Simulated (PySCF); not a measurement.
EPR parameters of C4H5S

Compound: C₄H₅S (doublet state).
Z-matrix (Å and degrees, GFN2-xTB geometry), rows numbered from 1:
```
C 
C   1  1.4318
C   2  1.3222  1  133.98
C   3  1.4401  2  121.94  1   -16.69
S   4  1.6386  3  127.76  2    17.65
H   1  1.0894  2  112.82  3   143.02
H   1  1.1191  2  107.51  3    21.58
H   1  1.0903  2  110.72  3   -94.28
H   3  1.0811  2  121.57  1   175.31
H   4  1.0832  3  114.95  2  -154.73
```

The hyperfine couplings belong to this conformer and change with its torsions.

As a line formula: `C/[C]=C\C=S` [radical].

The calculation used UKS B3LYP, pcH-1 on C H S, non-relativistic, mean-field spin-orbit, GIAO (PySCF 2.14.0). One conformer (not necessarily the lowest) at the GFN2-xTB geometry, without solvent, vibrations or thermal averaging. Couplings are sensitive to structure, and on GFN2-xTB geometries they can be far from those on DFT ones. The frame is twisted about the C3–C4 bond at this geometry (dihedral H9–C3–C4–H10 = 14°); couplings at other torsion angles weren't computed. No stability test was run, so a lower SCF solution isn't excluded.

* g1, g2, g3: 1.99831, 2.00112, 2.00461
* g_iso: 2.00135
* Form of g: rhombic: the two nearest values differ by 45 % of g3 − g1
* ⟨S²⟩: 0.7674 (exact 0.7500)
* HOMO–LUMO gap, α and β orbitals: 2.98, 3.39 eV
* Basis functions: 185

Hyperfine couplings atom by atom, in 10⁻⁴ cm⁻¹; T1 to T3 are the principal values of the dipolar part (1 × 10⁻⁴ cm⁻¹ = 2.998 MHz):

```tsv
atom	isotope	a_iso	of which spin–orbit	T1	T2	T3	Mulliken spin population
C1	13C	-0.8	0.0	-2.6	-2.0	4.6	-0.03
C2	13C	102.9	0.1	-26.0	-18.4	44.4	0.94
C3	13C	-2.7	0.0	-5.7	0.1	5.6	-0.12
C4	13C	25.7	-0.1	-3.0	-1.5	4.5	0.07
S5	33S	0.9	-0.1	-6.8	-0.1	6.9	0.00
H6	1H	22.1	0.0	-2.3	-2.1	4.4	0.02
H7	1H	49.1	0.0	-2.3	0.0	2.3	0.06
H8	1H	2.7	0.0	-2.3	-1.2	3.4	0.00
H9	1H	28.8	0.0	-2.2	-1.7	3.9	0.04
H10	1H	10.5	0.0	-1.1	-0.9	2.0	0.02
```

Largest spin populations (Mulliken): C2 (+0.94), C3 (-0.12) and C4 (+0.07). C2 is the only atom above +0.15. The positive populations add up to 1.15 and the negative ones to -0.15, together 2S = 1.

Under fast tumbling the dipolar parts average out, and these isotropic splittings remain: 1 × 1H (H9, I = 1/2, 2 lines) with 3.08 mT, 3 × 1H (H6/H7/H8, I = 1/2, 4 lines) with 2.64 mT and 1 × 1H (H10, I = 1/2, 2 lines) with 1.12 mT.

Class means assume fast exchange of nuclei equivalent by connectivity; if that motion is slow, each nucleus keeps its own coupling. The three 1H nuclei of mean +73.8 MHz run from 8.2 to 147.1 MHz in the frozen geometry.

The 13C coupling of C2 (308.4 MHz) shows only in satellite lines or after enrichment, since that isotope makes up about 1.07 % of natural carbon.

β density exceeds α density at some nuclei, such as C3 (-0.0073) and C1 (-0.0021), spin density in bohr⁻³. In a single determinant that takes different orbitals for the two spins, that is spin polarisation.

The PySCF run behind this (10 atoms in its input) took 28 s of wall time on one thread of Arm Neoverse V1, with a peak memory of 0.7 GiB. The host was shared with other jobs, which can slow a run.
